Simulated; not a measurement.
The input, for the program:

```yaml
crystal:
  periodic: [false, false, false]
  atoms:
    - {symbol: Si, position_ang: [0.000000, -0.043956, 0.745129]}
    - {symbol: N, position_ang: [0.000000, 0.168681, -1.597765]}
    - {symbol: H, position_ang: [0.000000, -1.863983, 1.983177]}
    - {symbol: H, position_ang: [0.000000, 1.779113, 1.942300]}
    - {symbol: H, position_ang: [0.000000, -1.034389, -2.484819]}
basis:
  gaussian: {orbitals: aug-cc-pVDZ}
magnetization: {spin_polarized: false}
correlation: {method: dmrg, electrons: outside_noble_gas}
output: {forces: true}
```

```sh
$ dft run in.yaml --threads 1 --pin off --events-out ev --progress --plain --max-ram 2393MiB
```

Q: One thing in this input was set wrong on purpose, beside settings that are merely unusual. What is the gravest fault, and what does the program do?

A: A method name that the input doesn't accept. How the run ends: refused.
```
Error: YAML parse error: error: line 12 column 23: unknown variant `dmrg`, expected one of mp2, rpa, ccsd, ccsd_t, bccd, bccd_t, ccsdt, ccsdt_q, ccsdt_q_b, ccsdtq, fci, sc_nevpt2, fic_nevpt4_sd, fic_mrcisd_q, fic_mrcisd_q_relaxed
  --> <input>:12:23
   |
10 |   gaussian: {orbitals: aug-cc-pVDZ}
11 | magnetization: {spin_polarized: false}
12 | correlation: {method: dmrg, electrons: outside_noble_gas}
   |                       ^ unknown variant `dmrg`, expected one of mp2, rpa, ccsd, ccsd_t, bccd, bccd_t, ccsdt, ccsdt_q, ccsdt_q_b, ccsdtq, fci, sc_nevpt2, fic_nevpt4_sd, fic_mrcisd_q, fic_mrcisd_q_relaxed
13 | output: {forces: true}
   |
```

Run time: the CCSD(T)/aug-cc-pVDZ run behind this (5 atoms in its input) lasted 0.03 s of wall time on one thread of Intel Xeon Platinum 8488C. The host was shared, so the time is rough. The program was a development build.
